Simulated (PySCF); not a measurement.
C₂H₂ (acetylene), singlet, at a distorted, cis-bent geometry, not the linear equilibrium one.

The PySCF input:
```python
from pyscf import gto, scf, dft

mol = gto.M(
    atom='''
C    -0.00551819    0.03208200    0.61232370
C    -0.01710497    0.04493818   -0.61130026
H     0.05212052   -0.21358621   -1.66624117
H     0.08361842   -0.24853489    1.66010049
''',
    basis='6-31g',
    verbose=4,
)

mf = dft.RKS(mol)
mf.xc = 'pbe'
mf.kernel()
```

Task: What does this run give for the total energy, HOMO-LUMO gap, number of basis functions, dipole moment, nuclear repulsion energy?

Result: 
| Item | Value |
|---|---|
| total energy | -77.1976 Eh |
| HOMO-LUMO gap | 6.33 eV |
| number of basis functions | 22 |
| dipole moment | 0.60 D |
| nuclear repulsion energy | 24.3309 Eh |
